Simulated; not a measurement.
The input, for the program:

```yaml
crystal:
  periodic: [false, false, false]
  atoms:
    - {symbol: P, position_ang: [0.000000, -0.091809, 1.559477]}
    - {symbol: C, position_ang: [0.000000, 0.095184, -0.068348]}
    - {symbol: Si, position_ang: [0.000000, 0.014412, -1.761754]}
    - {symbol: H, position_ang: [0.000000, 1.285451, 1.982014]}
basis:
  gaussian: {orbitals: def2-SVP, fitting: {mean_field: def2-universal-jkfit}}
magnetization: {spin_polarized: false, initial_magnetization: 2}
correlation: {method: fic_mrcisd_q, electrons: outside_noble_gas, active_space: {window: {electrons: 2, orbitals: 200}}}
```

```sh
$ dft run in.yaml --threads 1 --pin off --events-out ev --progress --plain --max-ram 2393MiB
```

How does this run end?

Stopped by an error. The input was made wrong on purpose (impossible active window), so the run isn't a sound calculation of what was asked.
```
349 factors; integrals over basis functions are off by at most 4.0e-1 eV
mean field evaluation 1: about -18168.5121 eV, gradient 1.9e1 eV
mean field evaluation 2: about -18169.2386 eV, gradient 1.6e1 eV
mean field evaluation 4: about -18170.2569 eV, gradient 1.4e0 eV
mean field evaluation 8: about -18170.3074 eV, gradient 1.5e-3 eV
mean field evaluation 16: about -18168.0691 eV, gradient 3.8e0 eV
mean field evaluation 32: about -18170.0814 eV, gradient 3.8e0 eV
mean field evaluation 64: about -18170.3068 eV, gradient 2.6e-1 eV
mean field -18170.30743791 eV, -667.7464820665 hartree, gradient 2.7e-6 eV, S^2 2.000000; 13 other end points of the search recorded, 0 dependent functions left out
reference -18170.30743791 eV, -667.7464820665 hartree; 19, 17 occupied and 36, 38 virtual orbitals, 349 factors
Error: 2 electrons in 200 orbitals form no window around the highest filled level of the reference
```

Timing: the run behind this (4 atoms in its input) lasted 2.5 s of wall time on one thread of Arm Neoverse V1. The host was shared with other jobs. The program was a development build.
